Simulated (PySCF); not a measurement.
# NH3: NMR shifts at several levels of theory, part 2 of 2

PySCF 2.14.0. Atoms count from 0. The steps go on from the part before.

## (8) NMR shieldings: BP86/def2-QZVP

Job settings and geometry (Å):

```
{"job": {"kind": "nmr", "xc": "BP86", "basis": "def2-QZVP", "pop": false}, "charge": 0, "multiplicity": 1}
N      0.005567     0.002694     0.269341
H      0.924501    -0.196064    -0.106804
H     -0.630350    -0.700539    -0.086466
H     -0.289484     0.898682    -0.098925
```

Method: GIAO BP86/def2-QZVP NMR shielding, non-relativistic, gas phase.

What it wrote:

```text
coarse grid: 2928 points
cycle   1  E = -56.5448528150  dE = -5.633e-02  |g| = 4.825e-01  |ddm| = 8.902e-01
cycle   2  E = -56.4113391158  dE =  1.335e-01  |g| = 9.119e-01  |ddm| = 1.129e+00
cycle   3  E = -56.5959624168  dE = -1.846e-01  |g| = 1.786e-02  |ddm| = 8.419e-01
cycle   4  E = -56.5960311548  dE = -6.874e-05  |g| = 5.832e-03  |ddm| = 1.446e-02
cycle   5  E = -56.5960377935  dE = -6.639e-06  |g| = 8.694e-04  |ddm| = 9.105e-03
final grid: 27112 points
cycle   6  E = -56.5916219288  dE = -7.815e-05  |g| = 4.204e-03  |ddm| = 7.282e-02
cycle   7  E = -56.5916153094  dE =  6.619e-06  |g| = 6.948e-03  |ddm| = 3.972e-03
cycle   8  E = -56.5916249183  dE = -9.609e-06  |g| = 5.306e-04  |ddm| = 3.762e-03
cycle   9  E = -56.5916249734  dE = -5.512e-08  |g| = 1.064e-04  |ddm| = 7.212e-04
cycle  10  E = -56.5916249758  dE = -2.386e-09  |g| = 5.033e-06  |ddm| = 1.878e-04
cycle  11  E = -56.5916249758  dE = -7.219e-12  |g| = 6.723e-07  |ddm| = 6.887e-06
converged SCF energy = -56.5916249758

GIAO shielding tensors (ppm)
atom      isotropic    diamagn.    paramagn.     s11        s22        s33       span
  0 N      261.286     315.733     -54.447    227.352    278.245    278.261     50.909
  1 H       31.723      31.481       0.242     26.202     27.029     41.938     15.736
  2 H       31.720      31.482       0.238     26.200     27.026     41.934     15.734
  3 H       31.721      31.481       0.240     26.201     27.027     41.935     15.734
```

Run time: 3.1 s. Hardware: 1 thread of Intel Xeon at 2.30GHz, shared host; peak memory 0.4 GiB.

Key values: σ N0 261.3, H1 31.72 ppm (means over like atoms).

## (9) Nuclear shieldings: OPBE/def2-QZVP

Job settings and geometry (Å):

```
{"job": {"kind": "nmr", "xc": "OPBE", "basis": "def2-QZVP", "pop": false}, "charge": 0, "multiplicity": 1}
N      0.005567     0.002694     0.269341
H      0.924501    -0.196064    -0.106804
H     -0.630350    -0.700539    -0.086466
H     -0.289484     0.898682    -0.098925
```

Method: GIAO OPBE/def2-QZVP NMR shielding, non-relativistic, gas phase.

What it wrote:

```text
coarse grid: 2928 points
cycle   1  E = -56.5280142952  dE = -6.860e-02  |g| = 4.550e-01  |ddm| = 8.845e-01
cycle   2  E = -56.4185748147  dE =  1.094e-01  |g| = 8.275e-01  |ddm| = 1.180e+00
cycle   3  E = -56.5742066145  dE = -1.556e-01  |g| = 1.649e-02  |ddm| = 8.029e-01
cycle   4  E = -56.5742491821  dE = -4.257e-05  |g| = 5.505e-03  |ddm| = 3.255e-02
cycle   5  E = -56.5742549821  dE = -5.800e-06  |g| = 8.729e-04  |ddm| = 8.254e-03
final grid: 27112 points
cycle   6  E = -56.5662575589  dE = -1.357e-04  |g| = 6.933e-03  |ddm| = 7.623e-02
cycle   7  E = -56.5662411833  dE =  1.638e-05  |g| = 1.115e-02  |ddm| = 8.522e-03
cycle   8  E = -56.5662666519  dE = -2.547e-05  |g| = 6.782e-04  |ddm| = 6.450e-03
cycle   9  E = -56.5662667438  dE = -9.189e-08  |g| = 1.157e-04  |ddm| = 1.026e-03
cycle  10  E = -56.5662667466  dE = -2.806e-09  |g| = 5.842e-06  |ddm| = 2.183e-04
cycle  11  E = -56.5662667466  dE = -9.067e-12  |g| = 9.124e-07  |ddm| = 1.682e-05
converged SCF energy = -56.5662667466

GIAO shielding tensors (ppm)
atom      isotropic    diamagn.    paramagn.     s11        s22        s33       span
  0 N      264.385     312.145     -47.760    231.310    280.915    280.930     49.620
  1 H       31.738      31.514       0.224     26.124     26.997     42.093     15.968
  2 H       31.735      31.515       0.220     26.123     26.994     42.088     15.966
  3 H       31.736      31.514       0.221     26.123     26.994     42.090     15.966
```

It took 2.7 s on 1 thread of Intel Xeon at 2.30GHz, shared host; peak memory 0.4 GiB.

In short: σ N0 264.4, H1 31.74 ppm (means over like atoms).

## (10) Nuclear shieldings: KT2/def2-QZVP

Job settings and geometry (Å):

```
{"job": {"kind": "nmr", "xc": "KT2", "basis": "def2-QZVP", "pop": false}, "charge": 0, "multiplicity": 1}
N      0.005567     0.002694     0.269341
H      0.924501    -0.196064    -0.106804
H     -0.630350    -0.700539    -0.086466
H     -0.289484     0.898682    -0.098925
```

Method: GIAO KT2/def2-QZVP NMR shielding, non-relativistic, gas phase.

What it wrote:

```text
coarse grid: 2928 points
cycle   1  E = -57.4047365196  dE = -6.106e-02  |g| = 4.753e-01  |ddm| = 8.778e-01
cycle   2  E = -57.2880187810  dE =  1.167e-01  |g| = 8.574e-01  |ddm| = 1.082e+00
cycle   3  E = -57.4548761079  dE = -1.669e-01  |g| = 1.480e-02  |ddm| = 8.005e-01
cycle   4  E = -57.4549309368  dE = -5.483e-05  |g| = 4.826e-03  |ddm| = 1.113e-02
cycle   5  E = -57.4549355280  dE = -4.591e-06  |g| = 8.615e-04  |ddm| = 7.729e-03
final grid: 27112 points
cycle   6  E = -57.4462440105  dE = -2.615e-04  |g| = 9.008e-03  |ddm| = 8.287e-02
cycle   7  E = -57.4462165645  dE =  2.745e-05  |g| = 1.406e-02  |ddm| = 1.538e-02
cycle   8  E = -57.4462574211  dE = -4.086e-05  |g| = 1.054e-03  |ddm| = 9.359e-03
cycle   9  E = -57.4462576511  dE = -2.300e-07  |g| = 1.503e-04  |ddm| = 5.223e-04
cycle  10  E = -57.4462576558  dE = -4.705e-09  |g| = 1.733e-05  |ddm| = 2.440e-04
cycle  11  E = -57.4462576559  dE = -7.465e-11  |g| = 9.791e-07  |ddm| = 2.852e-05
converged SCF energy = -57.4462576559

GIAO shielding tensors (ppm)
atom      isotropic    diamagn.    paramagn.     s11        s22        s33       span
  0 N      265.480     321.823     -56.342    233.560    281.433    281.448     47.888
  1 H       31.728      31.432       0.297     26.194     27.026     41.966     15.772
  2 H       31.725      31.434       0.291     26.192     27.022     41.961     15.770
  3 H       31.726      31.432       0.294     26.192     27.023     41.963     15.770
```

It took 3.1 s on 1 thread of Intel Xeon at 2.30GHz, shared host; peak memory 0.4 GiB.

In short: σ N0 265.5, H1 31.73 ppm (means over like atoms).

## (11) Shielding tensors: KT3/def2-QZVP

Job settings and geometry (Å):

```
{"job": {"kind": "nmr", "xc": "KT3", "basis": "def2-QZVP", "pop": false}, "charge": 0, "multiplicity": 1}
N      0.005567     0.002694     0.269341
H      0.924501    -0.196064    -0.106804
H     -0.630350    -0.700539    -0.086466
H     -0.289484     0.898682    -0.098925
```

With the program's defaults for keys left out, this is: GIAO KT3/def2-QZVP NMR shielding, non-relativistic, gas phase.

What it wrote:

```text
coarse grid: 2928 points
cycle   1  E = -57.3565647034  dE = -6.179e-02  |g| = 4.858e-01  |ddm| = 8.778e-01
cycle   2  E = -57.2253941926  dE =  1.312e-01  |g| = 8.883e-01  |ddm| = 1.199e+00
cycle   3  E = -57.4090763927  dE = -1.837e-01  |g| = 1.583e-02  |ddm| = 8.703e-01
cycle   4  E = -57.4091321342  dE = -5.574e-05  |g| = 4.639e-03  |ddm| = 1.842e-02
cycle   5  E = -57.4091364099  dE = -4.276e-06  |g| = 8.025e-04  |ddm| = 6.615e-03
final grid: 27112 points
cycle   6  E = -57.4000158044  dE = -2.491e-04  |g| = 4.588e-03  |ddm| = 8.250e-02
cycle   7  E = -57.4000126297  dE =  3.175e-06  |g| = 5.225e-03  |ddm| = 8.058e-03
cycle   8  E = -57.4000179359  dE = -5.306e-06  |g| = 1.450e-03  |ddm| = 4.687e-03
cycle   9  E = -57.4000183768  dE = -4.409e-07  |g| = 1.805e-04  |ddm| = 7.182e-04
cycle  10  E = -57.4000183836  dE = -6.807e-09  |g| = 1.177e-05  |ddm| = 2.831e-04
cycle  11  E = -57.4000183837  dE = -3.436e-11  |g| = 9.046e-07  |ddm| = 2.530e-05
converged SCF energy = -57.4000183837

GIAO shielding tensors (ppm)
atom      isotropic    diamagn.    paramagn.     s11        s22        s33       span
  0 N      263.424     317.177     -53.753    231.163    279.547    279.563     48.400
  1 H       31.827      31.519       0.308     26.325     27.229     41.926     15.601
  2 H       31.823      31.520       0.303     26.323     27.226     41.921     15.598
  3 H       31.824      31.519       0.306     26.324     27.226     41.923     15.599
```

Run time: 3.8 s. Hardware: 1 thread of Intel Xeon at 2.30GHz, shared host; peak memory 0.4 GiB.

In short: σ N0 263.4, H1 31.82 ppm (means over like atoms).

## (12) Nuclear shieldings: B97-D/def2-QZVP

Job settings and geometry (Å):

```
{"job": {"kind": "nmr", "xc": "B97-D", "basis": "def2-QZVP", "pop": false}, "charge": 0, "multiplicity": 1}
N      0.005567     0.002694     0.269341
H      0.924501    -0.196064    -0.106804
H     -0.630350    -0.700539    -0.086466
H     -0.289484     0.898682    -0.098925
```

Method: GIAO B97-D/def2-QZVP NMR shielding, non-relativistic, gas phase.

What it wrote:

```text
coarse grid: 2928 points
cycle   1  E = -56.5127931791  dE = -5.905e-02  |g| = 4.746e-01  |ddm| = 8.841e-01
cycle   2  E = -56.3890472740  dE =  1.237e-01  |g| = 8.829e-01  |ddm| = 1.199e+00
cycle   3  E = -56.5626757798  dE = -1.736e-01  |g| = 1.655e-02  |ddm| = 8.593e-01
cycle   4  E = -56.5627257118  dE = -4.993e-05  |g| = 5.497e-03  |ddm| = 1.700e-02
cycle   5  E = -56.5627316341  dE = -5.922e-06  |g| = 8.008e-04  |ddm| = 1.028e-02
final grid: 27112 points
cycle   6  E = -56.5568958225  dE = -1.081e-04  |g| = 5.679e-03  |ddm| = 6.308e-02
cycle   7  E = -56.5568846092  dE =  1.121e-05  |g| = 9.087e-03  |ddm| = 1.049e-02
cycle   8  E = -56.5569011751  dE = -1.657e-05  |g| = 6.903e-04  |ddm| = 6.113e-03
cycle   9  E = -56.5569012693  dE = -9.413e-08  |g| = 1.236e-04  |ddm| = 3.727e-04
cycle  10  E = -56.5569012724  dE = -3.098e-09  |g| = 1.260e-05  |ddm| = 2.094e-04
cycle  11  E = -56.5569012724  dE = -3.871e-11  |g| = 7.329e-07  |ddm| = 2.094e-05
converged SCF energy = -56.5569012724

GIAO shielding tensors (ppm)
atom      isotropic    diamagn.    paramagn.     s11        s22        s33       span
  0 N      259.704     316.721     -57.017    225.941    276.577    276.593     50.651
  1 H       31.779      31.588       0.191     26.281     27.166     41.890     15.608
  2 H       31.776      31.591       0.185     26.280     27.163     41.885     15.605
  3 H       31.777      31.588       0.188     26.280     27.163     41.886     15.606
```

It took 3.7 s on 1 thread of Intel Xeon at 2.30GHz, shared host; peak memory 0.4 GiB.

Key values: σ N0 259.7, H1 31.78 ppm (means over like atoms).

## (13) Shielding tensors: B3LYP/def2-QZVP

Job settings and geometry (Å):

```
{"job": {"kind": "nmr", "xc": "B3LYP", "basis": "def2-QZVP", "pop": false}, "charge": 0, "multiplicity": 1}
N      0.005567     0.002694     0.269341
H      0.924501    -0.196064    -0.106804
H     -0.630350    -0.700539    -0.086466
H     -0.289484     0.898682    -0.098925
```

With the program's defaults for keys left out, this is: GIAO B3LYP/def2-QZVP NMR shielding, non-relativistic, gas phase.

What it wrote:

```text
coarse grid: 2928 points
cycle   1  E = -56.5584074116  dE = -8.190e-02  |g| = 4.153e-01  |ddm| = 8.884e-01
cycle   2  E = -56.5106585971  dE =  4.775e-02  |g| = 6.334e-01  |ddm| = 7.972e-01
cycle   3  E = -56.5962077414  dE = -8.555e-02  |g| = 1.663e-02  |ddm| = 4.921e-01
cycle   4  E = -56.5962598002  dE = -5.206e-05  |g| = 4.263e-03  |ddm| = 1.849e-02
cycle   5  E = -56.5962631571  dE = -3.357e-06  |g| = 3.472e-04  |ddm| = 4.956e-03
final grid: 27112 points
cycle   6  E = -56.5935992248  dE = -4.530e-05  |g| = 4.241e-03  |ddm| = 5.407e-02
cycle   7  E = -56.5935954927  dE =  3.732e-06  |g| = 5.957e-03  |ddm| = 4.065e-03
cycle   8  E = -56.5936024245  dE = -6.932e-06  |g| = 2.420e-04  |ddm| = 3.156e-03
cycle   9  E = -56.5936024361  dE = -1.158e-08  |g| = 4.808e-05  |ddm| = 2.228e-04
cycle  10  E = -56.5936024366  dE = -4.647e-10  |g| = 3.553e-06  |ddm| = 7.225e-05
converged SCF energy = -56.5936024366

GIAO shielding tensors (ppm)
atom      isotropic    diamagn.    paramagn.     s11        s22        s33       span
  0 N      259.989     313.662     -53.673    226.786    276.582    276.600     49.814
  1 H       31.656      31.318       0.338     26.090     26.941     41.937     15.847
  2 H       31.653      31.319       0.334     26.088     26.938     41.932     15.844
  3 H       31.654      31.318       0.336     26.089     26.939     41.933     15.845
```

Wall time 2.4 s (1 thread of Intel Xeon at 2.30GHz, shared host); peak memory 0.43 GiB.

This run: σ N0 260.0, H1 31.65 ppm (means over like atoms).

## (14) Side by side: NMR shifts

Isotropic shieldings (ppm), means over like atoms, with basis size and wall time:

| run | H1 | N0 | functions | time |
| --- | --- | --- | --- | --- |
| X3LYP/6-31G-J | 33.25 | 251.6 | 24 | 0.39 s |
| PW91/6-31G-J | 33.22 | 251.0 | 24 | 0.51 s |
| HF/def2-QZVP | 31.47 | 261.7 | 147 | 1 s |
| LDA/def2-QZVP | 31.32 | 266.5 | 147 | 2.3 s |
| PBE/def2-QZVP | 31.69 | 262.6 | 147 | 4.4 s |
| BLYP/def2-QZVP | 31.79 | 259.1 | 147 | 3.2 s |
| BP86/def2-QZVP | 31.72 | 261.3 | 147 | 3.1 s |
| OPBE/def2-QZVP | 31.74 | 264.4 | 147 | 2.7 s |
| KT2/def2-QZVP | 31.73 | 265.5 | 147 | 3.1 s |
| KT3/def2-QZVP | 31.82 | 263.4 | 147 | 3.8 s |
| B97-D/def2-QZVP | 31.78 | 259.7 | 147 | 3.7 s |
| B3LYP/def2-QZVP | 31.65 | 260.0 | 147 | 2.4 s |

## (15) Summary of results

The summary covers parts 1 to 2.

| quantity | value |
| --- | --- |
| shieldings of H, N (X3LYP/6-31G-J, a mean where the table joins atoms) | H1 33.2, N0 251.6 ppm |
| range of the shielding of N0 | 251.0 to 266.5 ppm |

**Reading.** Single values in the summary come from the first run of each kind that ended normally (X3LYP/6-31G-J), which need not be the best level. At X3LYP/6-31G-J: The largest span, 47 ppm, is at N0, where the paramagnetic term is -65 ppm. In ppm, N0 moves most: its shielding spreads over 15.6 ppm, from 251.0 (PW91/6-31G-J) to 266.5 (LDA/def2-QZVP).
